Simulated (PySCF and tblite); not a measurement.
Results of a calculation; reference values are marked as such.
C₄H₈, numbered as in [CH2:1]=[CH:2][CH2:3][CH3:4].

Level: PBE0-D3(BJ)/def2-TZVP//PBE0-D3(BJ)/def2-SVP, thermal terms from GFN2-xTB, symmetry numbers and mirror pairs counted. Conformers within 4 kcal/mol (GFN2-xTB free energy) were kept, 5 at most. GIAO shieldings: PBE0/pcSseg-1. Shifts are against TMS (¹H), TMS (¹³C) at the same level. (PySCF 2.14, tblite 0.8.)

Torsions listed: C1–C2–C3–C4. Of a mirror pair one member is shown.

```csv
conformer,shape,symmetry,E(GFN2) kcal/mol,E(DFT) kcal/mol
1,-120°,C1 (pair),0.00,0.08
2,0°,Cs,0.63,0.00
```

How much do the weights at 298.15 K and the averaged shift of C4 depend on how the conformers are weighted?


```csv
weighting,1 (%),2 (%),δ (ppm),rms dipole (D)
"DFT energy with thermal terms, symmetry and mirror images (full scheme)",70,30,14.7,0.44
DFT energy with symmetry and mirror images,64,36,14.4,0.45
bare DFT energy,47,53,13.4,0.47
GFN2-xTB energy with symmetry and mirror images,85,15,15.6,0.43
GFN2-xTB free energy,89,11,15.8,0.43
leading conformer alone,100,0,16.5,0.41
equal weights,50,50,13.6,0.46
```

The largest departure from the full scheme, 1.8 ppm, comes with: leading conformer alone.

The run behind this (12 atoms in its input) took 21 s of wall time on one thread of Arm Neoverse V1. The host was shared with other jobs.
